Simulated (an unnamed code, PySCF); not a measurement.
## How the cohesive energy of rock-salt MgSe moves with the method

No measured value is used here.

Q: Put these levels in order of the cohesive energy that they give for rock-salt MgSe, smallest first: MP2 (PySCF), PBE (PySCF), r²SCAN0 (unnamed code).

A: PBE (3.22 eV/atom), r²SCAN0 (3.54 eV/atom), MP2 (3.94 eV/atom)

Unless a cell is named, each level is at its own relaxed cell (PBE 21.04, r²SCAN0 20.26, MP2 19.97 Å³/atom).

Free atoms are spin-polarised, in the lowest state found; at levels without +SOC their spin–orbit coupling is left out.  A ± on a computed value is a rough bar: the spread of its extrapolation, a floor set from checks against published values, or a statistical error. Each level is taken at its own relaxed cell. The unnamed code's density-functional and Hartree–Fock values are scalar-relativistic unless marked +SOC, with PAW data made under PBE.
